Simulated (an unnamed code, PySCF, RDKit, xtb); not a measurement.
# Which structure has the formula CH2FOS?, part 2 of 2

Task: start from the formula CH2FOS (odd number of electrons), draw up candidate structures, narrow them down in stages, and characterise the one that lies lowest at 1000 K.

xtb, the unnamed code and PySCF; isolated molecules. Earlier steps stand in the parts before.

### Step 12. The ranking

Energies in kcal/mol from c735a; G adds the thermal terms to the CCSD(T)/def2-SVP + MP2/def2-TZVPP - MP2/def2-SVP energy. The columns left of the relaxed level are at the tight-binding geometries.

```tsv
label	SMILES	spin	GFN2-xTB	HF/STO-3G	r2SCAN-D4/def2-SVP	r2SCAN-D4/def2-SVP, relaxed	HF/def2-SVP	MP2/def2-SVP	CCSD(T)/def2-SVP + MP2/def2-TZVPP - MP2/def2-SVP	G	share at equilibrium	T1
c735a	O[C@H](F)[S]	doublet	0.0	0.0	0.0	0.0	0.0	0.0	0.0	0.0	92.5 %	0.015
c841	O[C](F)S	doublet	16.9	11.3	7.9	7.1	13.8	11.9	10.6	6.2	4.0 %	0.015
c587a	O[C](F)S	doublet	14.9	12.0	8.7	8.7	14.5	13.6	12.4	6.5	3.5 %	0.016
```

Lowest found: c735a, `O[C@H](F)[S]`, a doublet of point group C1. Bond lengths: C1–F2 1.375 Å, C1–O3 1.365 Å, C1–S4 1.826 Å, O3–H5 0.973 Å, C1–H6 1.101 Å. Angles: F2–C1–O3 111.8°, F2–C1–S4 107.5°, O3–C1–S4 109.2°, F2–C1–H6 107.9°, O3–C1–H6 107.7°, S4–C1–H6 112.7°, C1–O3–H5 107.5°.

```xyz
6

C    -1.0068   -0.6779    0.0936
F     0.3004   -1.0135   -0.1677
O    -1.1086    0.5540    0.6733
S    -1.9006   -0.6669   -1.4981
H    -0.8202    1.2107    0.0157
H    -1.4110   -1.4162    0.8035
```

### Step 13. Density, orbitals and dipole (PBE0/def2-TZVPD)

input.yaml

```yaml
crystal:
  periodic: [false, false, false]
  atoms:
    - {symbol: C, position_ang: [-1.006813, -0.677913, 0.093622]}
    - {symbol: F, position_ang: [0.300417, -1.013504, -0.167713]}
    - {symbol: O, position_ang: [-1.108623, 0.553995, 0.673269]}
    - {symbol: S, position_ang: [-1.900633, -0.666907, -1.498100]}
    - {symbol: H, position_ang: [-0.820219, 1.210733, 0.015723]}
    - {symbol: H, position_ang: [-1.411038, -1.416202, 0.803496]}
basis:
  gaussian:
    orbitals: def2-TZVPD
magnetization:
  spin_polarized: true
  initial_magnetization: 1
hamiltonian:
  xc: {name: PBE0}
output: {forces: true, orbitals: {seedname: orbitals}}
```

Run with:

```bash
$ dft run input.yaml --threads 1 --pin off --max-ram 2610MiB --events-out events.jsonl --progress --plain --runs-dir runs
```

Output, shortened:

```text
Warning: RAYON_NUM_THREADS=1 ignored (pool sized by the plan → 1); use --threads N
Functional definition: PBE0
  name "PBE0"
[...]
972 factors; their error is unknown
[...]
mean field -16660.65389832 eV, -612.2677377666 hartree, gradient 2.9e-6 eV, S^2 0.755710; 2 other end points of the search recorded, 0 dependent functions left out
[...]
reference -16660.65394451 eV, -612.2677394639 hartree; 21, 20 occupied and 160, 161 virtual orbitals, 972 factors
Total energy: -16660.65394451 eV, -612.2677394639 hartree
Atom 0 at    -1.006813    -0.677913     0.093622 Å, force    -0.215121    -0.148340     0.068219 eV/Å
Atom 1 at     0.300417    -1.013504    -0.167713 Å, force    -0.144884     0.034934     0.051818 eV/Å
Atom 2 at    -1.108623     0.553995     0.673269 Å, force     0.191418     0.062702    -0.314847 eV/Å
Atom 3 at    -1.900633    -0.666907    -1.498100 Å, force     0.129685    -0.044381     0.222993 eV/Å
Atom 4 at    -0.820219     1.210733     0.015723 Å, force    -0.111739    -0.130173     0.247396 eV/Å
Atom 5 at    -1.411038    -1.416202     0.803496 Å, force     0.150641     0.225258    -0.275580 eV/Å
Dipole moment:    -0.090333     0.106598     0.009930 e Å
```

Wall time 35 s (1 thread of Arm Neoverse V1, shared host); peak memory 0.6 GiB.

### Step 14. Frequencies after a tight-binding relaxation (GFN2-xTB)

start.xyz

```xyz
6
c735a
C     -1.006813    -0.677913     0.093622
F      0.300417    -1.013504    -0.167713
O     -1.108623     0.553995     0.673269
S     -1.900633    -0.666907    -1.498100
H     -0.820219     1.210733     0.015723
H     -1.411038    -1.416202     0.803496
```

Run with:

```bash
$ xtb start.xyz --gfn 2 --ohess tight --uhf 1
```

Output, shortened:

```text
* xtb version 6.7.1
[...]
          :  # basis functions                  24          :
[...]
          :  # electrons                        25          :
[...]
          :  Hamiltonian                  GFN2-xTB          :
[...]
          :  net charge                          0          :
          :  unpaired electrons                  1          :
[...]
   *** convergence criteria satisfied after 14 iterations ***
[...]
   *** GEOMETRY OPTIMIZATION CONVERGED AFTER 8 ITERATIONS ***
[...]
   *** convergence criteria satisfied after 3 iterations ***
[...]
         ::                     SUMMARY                     ::
         :::::::::::::::::::::::::::::::::::::::::::::::::::::
         :: total energy             -15.154649467203 Eh    ::
         :: gradient norm              0.000128234520 Eh/a0 ::
         :: HOMO-LUMO gap              5.464902247700 eV    ::
         ::.................................................::
         :: SCC energy               -15.212666001073 Eh    ::
         :: -> isotropic ES            0.036473205682 Eh    ::
         :: -> anisotropic ES          0.001440432822 Eh    ::
         :: -> anisotropic XC         -0.006378851961 Eh    ::
         :: -> dispersion             -0.002521092863 Eh    ::
         :: repulsion energy           0.058016533870 Eh    ::
         :: add. restraining           0.000000000000 Eh    ::
         :: total charge              -0.000000000000 e     ::
         :::::::::::::::::::::::::::::::::::::::::::::::::::::
[...]
        13        1.4598           -0.4165479             -11.3348 (HOMO)
        14                         -0.2157165              -5.8699 (LUMO)
[...]
     #   Z          covCN         q      C6AA      α(0)
     1   6          3.528     0.306    16.990     6.062
     2   9          0.807    -0.238    11.632     4.029
     3   8          1.668    -0.388    20.615     6.129
     4  16          1.002    -0.099   143.256    20.244
     5   1          0.805     0.334     0.627     1.244
     6   1          0.924     0.084     1.935     2.176
[...]
          | TOTAL ENERGY              -15.154649467203 Eh   |
          | TOTAL ENTHALPY            -15.116632741550 Eh   |
          | TOTAL FREE ENERGY         -15.149373626156 Eh   |
          | GRADIENT NORM               0.000128239822 Eh/α |
[...]
```

### Step 15. Electronic excitations (TD-B3LYP/def2-SVPD)

input.py

```python
from pyscf import gto, dft, tdscf

system = gto.M(
    atom='''
C       -1.006813      -0.677913       0.093622
F        0.300417      -1.013504      -0.167713
O       -1.108623       0.553995       0.673269
S       -1.900633      -0.666907      -1.498100
H       -0.820219       1.210733       0.015723
H       -1.411038      -1.416202       0.803496
''',
    basis='def2-svpd',
    charge=0,
    spin=1,
    verbose=3,
    max_memory=1860,
)

calc0 = dft.UKS(system)
calc0.xc = 'b3lyp'
calc0 = calc0.density_fit(auxbasis='def2-universal-jkfit')
calc0.max_cycle = 100
calc0.grids.level = 2
calc0.kernel()
if not calc0.converged:
    calc0 = calc0.newton().run(calc0.mo_coeff, calc0.mo_occ)

e_tot = calc0.e_tot
print('E = %.10f Eh' % e_tot)

td = calc0.TDA()
td.nstates = 5
td.kernel()
td.analyze()
roots = td.e * 27.211386
osc = td.oscillator_strength()
print('state   eV      nm      f')
for i, (w, f) in enumerate(zip(roots, osc), 1):
    print('%3d %9.4f %8.1f %9.5f' % (i, w, 1239.842 / w, f))
```

Run with:

```bash
$ OMP_NUM_THREADS=1 python input.py
```

Output:

```text
WARN: HOMO -0.276194782903142 >= LUMO -0.276194782903142

converged SCF energy = -612.269936455579  <S^2> = 0.75345066  2S+1 = 2.0034477
E = -612.2699364556 Eh
Excitation energies (eV)
[0.27146609 2.63817457 4.16478641 5.11678379 5.66518309]

** Excitation energies and oscillator strengths **
state   eV      nm      f
  1    0.2715   4567.2   0.00000
  2    2.6382    470.0   0.00258
  3    4.1648    297.7   0.01559
  4    5.1168    242.3   0.00123
  5    5.6652    218.9   0.00061
```

The roots found:

```tsv
excited state	energy (eV)	strength
1	0.271	0.0000
2	2.638	0.0026
3	4.165	0.0156
4	5.117	0.0012
5	5.665	0.0006
```

### Step 16. The cation at the same geometry (PBE0/def2-TZVPD)

Changes to input.yaml since step 13:

```diff
@@ -10,9 +10,4 @@
 basis:
-  gaussian:
-    orbitals: def2-TZVPD
-magnetization:
-  spin_polarized: true
-  initial_magnetization: 1
-hamiltonian:
-  xc: {name: PBE0}
-output: {forces: true, orbitals: {seedname: orbitals}}
+  gaussian: {orbitals: def2-TZVPD}
+hamiltonian: {xc: {name: PBE0}}
+total_charge: 1
```

Run with:

```bash
$ dft run input.yaml --threads 1 --pin off --max-ram 2610MiB --events-out events.jsonl --progress --plain --runs-dir runs
```

Output:

```text
Warning: RAYON_NUM_THREADS=1 ignored (pool sized by the plan → 1); use --threads N
[... 2 set-up lines as earlier in the session ...]
  parameter a = 0.25
  parameter kappa = 0.804
  parameter beta = 0.06672455060314922
  exchange = (1 - a)*pbe_x(kappa = kappa, mu = beta*pi^2/3) + a*exact_x
  correlation = pbe_c(beta = beta)
972 factors; their error is unknown
mean field evaluation 1: about -16634.1733 eV, gradient 8.9e1 eV
mean field evaluation 2: about -16538.5501 eV, gradient 2.1e2 eV
mean field evaluation 4: about -16645.4458 eV, gradient 4.0e1 eV
mean field evaluation 8: about -16648.8792 eV, gradient 1.5e0 eV
mean field evaluation 16: about -16649.1727 eV, gradient 4.1e-1 eV
mean field evaluation 32: about -16649.0275 eV, gradient 1.3e0 eV
mean field -16649.18163724 eV, -611.8461399480 hartree, gradient 1.3e-5 eV, S^2 0.000000; 2 other end points of the search recorded, 0 dependent functions left out
reference -16649.18167113 eV, -611.8461411934 hartree; 20, 20 occupied and 161, 161 virtual orbitals, 972 factors
Total energy: -16649.18167113 eV, -611.8461411934 hartree
```

Run time: 17 s. Hardware: 1 thread of Arm Neoverse V1, shared host.

Difference from the parent: 11.47 eV. Only this spin of the product was run; a higher spin can lie lower.

### Step 17. The anion at the same geometry (PBE0/def2-TZVPD)

Changes to input.yaml since step 16:

```diff
@@ -1 +1,4 @@
+basis:
+  gaussian:
+    orbitals: def2-TZVPD
 crystal:
@@ -9,5 +12,6 @@
     - {symbol: H, position_ang: [-1.411038, -1.416202, 0.803496]}
-basis:
-  gaussian: {orbitals: def2-TZVPD}
-hamiltonian: {xc: {name: PBE0}}
-total_charge: 1
+total_charge: -1
+hamiltonian:
+  xc: pbe0
+scf:
+  lower_state_search: "off"
```

Run with:

```bash
$ dft run input.yaml --threads 1 --pin off --max-ram 2610MiB --events-out events.jsonl --progress --plain --runs-dir runs
```

Output, shortened:

```text
Warning: RAYON_NUM_THREADS=1 ignored (pool sized by the plan → 1); use --threads N
[... 2 set-up lines as earlier in the session ...]
[...]
972 factors; their error is unknown
[...]
mean field -16663.11211991 eV, -612.3580757436 hartree, gradient 4.7e-6 eV, S^2 0.000000; 0 other end points of the search recorded, 0 dependent functions left out
reference -16663.11215809 eV, -612.3580771468 hartree; 21, 21 occupied and 160, 160 virtual orbitals, 972 factors
Total energy: -16663.11215809 eV, -612.3580771468 hartree
Checks for a lower state left out: stability, starts, cluster_reference, orbital_swaps, neighbouring_geometries, increment
```

Wall time 4.2 s (1 thread of Arm Neoverse V1, shared host).

Parent less the species with the added electron: 2.46 eV.

### Step 18. The quartet at the same geometry (PBE0/def2-TZVPD)

Changes to input.yaml since step 17:

```diff
@@ -1,4 +1 @@
-basis:
-  gaussian:
-    orbitals: def2-TZVPD
 crystal:
@@ -12,6 +9,9 @@
     - {symbol: H, position_ang: [-1.411038, -1.416202, 0.803496]}
-total_charge: -1
+basis:
+  gaussian:
+    orbitals: def2-TZVPD
+magnetization:
+  spin_polarized: true
+  initial_magnetization: 3
 hamiltonian:
-  xc: pbe0
-scf:
-  lower_state_search: "off"
+  xc: {name: PBE0}
```

Run with:

```bash
$ dft run input.yaml --threads 1 --pin off --max-ram 2610MiB --events-out events.jsonl --progress --plain --runs-dir runs
```

Output, shortened:

```text
Warning: RAYON_NUM_THREADS=1 ignored (pool sized by the plan → 1); use --threads N
[... 7 set-up lines as earlier in the session ...]
972 factors; their error is unknown
mean field evaluation 1: about -16650.5517 eV, gradient 3.5e1 eV
mean field evaluation 2: about -16604.3048 eV, gradient 9.6e1 eV
mean field evaluation 4: about -16655.0824 eV, gradient 6.6e0 eV
mean field evaluation 8: about -16655.3064 eV, gradient 2.3e-1 eV
mean field evaluation 16: about -16655.3430 eV, gradient 4.3e-3 eV
mean field evaluation 32: about -16654.2443 eV, gradient 6.8e0 eV
mean field -16655.34297222 eV, -612.0725648322 hartree, gradient 2.8e-5 eV, S^2 3.753305; 4 other end points of the search recorded, 0 dependent functions left out
reference -16655.34302278 eV, -612.0725666902 hartree; 22, 19 occupied and 159, 162 virtual orbitals, 972 factors
Total energy: -16655.34302278 eV, -612.0725666902 hartree
```

It took 17 s on 1 thread of Arm Neoverse V1, shared host.

It lies 5.31 eV above the doublet.

### Step 19. Stability of the SCF solution (PBE0/def2-SVP)

run.py

```python
# O[C@H](F)[S]
from pyscf import gto, dft

mol = gto.M(
    atom='''
C   -1.006813  -0.677913   0.093622
F    0.300417  -1.013504  -0.167713
O   -1.108623   0.553995   0.673269
S   -1.900633  -0.666907  -1.498100
H   -0.820219   1.210733   0.015723
H   -1.411038  -1.416202   0.803496
''',
    verbose=3,
    spin=1,
    max_memory=1860,
    basis='def2-svp',
    charge=0,
)

mf = dft.UKS(mol, xc='pbe0')
mf = mf.density_fit(auxbasis='def2-universal-jkfit')
mf.grids.level = 3
mf.max_cycle = 100
mf.kernel()
if not mf.converged:
    mf = mf.newton().run(mf.mo_coeff, mf.mo_occ)

energy = mf.e_tot
print('E = %.10f Eh' % energy)
mo_i, mo_e, stable_i, stable_e = mf.stability(internal=True, external=True, return_status=True)
print('stable: internal', stable_i, 'external', stable_e)
```

Run with:

```bash
$ OMP_NUM_THREADS=1 python run.py
```

Output:

```text
WARN: HOMO -0.279835191031943 >= LUMO -0.279835191031944

converged SCF energy = -611.868568875656  <S^2> = 0.75357716  2S+1 = 2.003574
E = -611.8685688757 Eh
<class 'pyscf.df.df_jk.DFUKS'> wavefunction is stable in the internal stability analysis
<class 'pyscf.df.df_jk.DFUKS'> wavefunction is stable in the real -> complex stability analysis
<class 'pyscf.df.df_jk.DFUKS'> wavefunction has an UHF/UKS -> GHF/GKS instability
stable: internal True external False
```

The stability test raises a flag; for an open shell a flag towards a general spinor solution can be the free rotation of the spin.

### Step 20. Results

The summary covers parts 1 to 2.

| quantity | value |
| --- | --- |
| lowest structure found | O[C@H](F)[S], doublet, C1 |
| next finalist | O[C](F)S, doublet, 6.2 kcal/mol higher in G |
| share at equilibrium, among the finalists | 92.5 % |
| funnel | 48 starts, 41 minima at GFN2-xTB, 14 screening runs, 6 relaxed, 3 ranked |
| harmonic wavenumbers, lowest and highest (r2SCAN-D4/def2-SVP) | 188 and 3734 cm⁻¹ |
| rotational constants, same geometry | 0.3237, 0.1656, 0.1184 cm⁻¹ |
| dipole moment (PBE0/def2-TZVPD) | 0.67 D |
| HOMO energy (highest over α and β) (PBE0/def2-TZVPD) | -7.56 eV |
| LUMO energy (lowest over α and β) (PBE0/def2-TZVPD) | -4.55 eV |
| lowest excitation (TD-B3LYP/def2-SVPD) | 0.27 eV (f = 0.000) |
| strongest of the states computed, same level | 4.16 eV (f = 0.016) |
| vertical ionisation energy (to the singlet cation) | 11.47 eV |
| vertical electron affinity | 2.46 eV |
| vertical quartet less doublet | +5.31 eV |

What this shows: The lowest structure found is `O[C@H](F)[S]`. The margin of 6.2 kcal/mol over the next finalist is beyond the usual error of the last level; it says nothing of structures that weren't ranked. GFN2-xTB, HF/STO-3G, r2SCAN-D4/def2-SVP, r2SCAN-D4/def2-SVP, relaxed, HF/def2-SVP and MP2/def2-SVP already put its bonding pattern lowest among the structures in one piece. One minimum inside the window was never screened. The stability test raises a flag; for an open shell a flag towards a general spinor solution can be the free rotation of the spin. The search is not exhaustive (a finite list of starts, one conformer a finalist), so a lower isomer can't be ruled out. Patterns outside the rules of the enumeration were met only by chance.
